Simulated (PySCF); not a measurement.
Geometries of 5 isomers of C6H6N2, from PBE0-D3(BJ)/def2-SVP geometry optimisation, gas phase in PySCF. One conformer each, no zero-point energy, no frequencies.

Question: Which is lowest in electronic energy at this level?
A.
```xyz
14
angstrom
C      2.091   -0.167    0.020
C      1.416    1.041    0.044
C      0.037    0.693    0.019
N     -1.235    1.205    0.019
C     -2.130    0.161   -0.018
C     -1.455   -1.047   -0.043
C     -0.077   -0.699   -0.019
N      1.195   -1.211   -0.018
H      3.162   -0.355    0.027
H      1.877    2.025    0.075
H     -1.486    2.181    0.042
H     -3.202    0.349   -0.025
H     -1.916   -2.031   -0.074
H      1.447   -2.187   -0.041
```
B.
```xyz
14
angstrom
C     -2.447    1.300   -0.252
C     -1.158    0.934   -0.200
C     -0.570    0.148   -1.280
N      0.614   -0.313   -1.428
C      1.693   -0.077   -0.586
C      2.687   -0.983   -0.495
C      1.827    1.163    0.147
N      1.936    2.166    0.718
H     -2.912    1.878    0.549
H     -3.078    1.030   -1.106
H     -0.546    1.217    0.659
H     -1.276   -0.116   -2.085
H      2.621   -1.902   -1.081
H      3.542   -0.822    0.162
```
C.
```xyz
14
angstrom
N     -3.861    1.002   -0.266
C     -2.999    0.234   -0.192
C     -1.894   -0.715   -0.084
C     -0.625   -0.059    0.383
C      0.502   -0.035   -0.328
C      1.771    0.622    0.138
C      2.877   -0.327    0.244
N      3.739   -1.095    0.316
H     -2.198   -1.506    0.623
H     -1.747   -1.201   -1.061
H     -0.662    0.422    1.367
H      0.539   -0.516   -1.313
H      2.074    1.413   -0.569
H      1.625    1.106    1.116
```
D.
```xyz
14
angstrom
C      2.932    0.373   -0.103
N      2.084   -0.403   -0.642
C      0.725   -0.254   -0.306
C     -0.145   -1.278   -0.699
C     -1.494   -1.165   -0.384
C     -1.930   -0.032    0.299
C     -0.984    0.937    0.636
N      0.305    0.831    0.345
H      2.650    1.152    0.626
H      3.990    0.266   -0.377
H      0.263   -2.133   -1.240
H     -2.198   -1.949   -0.673
H     -2.981    0.106    0.563
H     -1.292    1.846    1.167
```
E.
```xyz
14
angstrom
C     -0.513   -1.082    2.742
C     -0.340   -0.770    1.587
C     -0.125   -0.370    0.187
C      0.483    1.043    0.121
C     -1.441   -0.360   -0.498
N     -2.436   -0.375   -1.090
N      0.842   -1.292   -0.405
C      0.527   -2.012   -1.393
H     -0.667   -1.363    3.767
H      0.629    1.329   -0.930
H      1.455    1.024    0.630
H     -0.179    1.770    0.610
H     -0.470   -2.018   -1.870
H      1.292   -2.683   -1.808
```

Answer: A. That is `c1cc2[nH]ccc2[nH]1`, 10.2 kcal/mol below the next.

| SMILES | atoms numbered as above | E (Eh) | relative (kcal/mol) | relative (kJ/mol) | dipole (D) |
| --- | --- | --- | --- | --- | --- |
| c1cc2[nH]ccc2[nH]1 | [cH:1]1[cH:2][c:3]2[nH:4][cH:5][cH:6][c:7]2[nH:8]1 | -341.10603 | 0.0 | 0.0 | 0.00 |
| C=Nc1ccccn1 | [CH2:1]=[N:2][c:3]1[cH:4][cH:5][cH:6][cH:7][n:8]1 | -341.08980 | 10.2 | 42.6 | 1.50 |
| N#CC/C=C/CC#N | [N:1]#[C:2][CH2:3]/[CH:4]=[CH:5]/[CH2:6][C:7]#[N:8] | -341.04415 | 38.8 | 162.5 | 0.00 |
| C=C/C=N\C(=C)C#N | [CH2:1]=[CH:2]/[CH:3]=[N:4]\[C:5](=[CH2:6])[C:7]#[N:8] | -341.01670 | 56.1 | 234.5 | 2.67 |
| C#C[C@](C)(C#N)N=C | [CH:1]#[C:2][C@:3]([CH3:4])([C:5]#[N:6])[N:7]=[CH2:8] | -340.97105 | 84.7 | 354.4 | 2.10 |

As drawn, the lowest has an aromatic ring and an N–H bond, which the highest lacks; the highest has a C≡N group, a C≡C bond and a C=N bond, which the lowest lacks.

Time and hardware: 5 timed runs behind this (PBE0-D3(BJ)/def2-SVP geometry optimisation; inputs of 14 atoms) took 30 s to 1.8 min of wall time each (median 70 s), on one thread (processor not recorded).
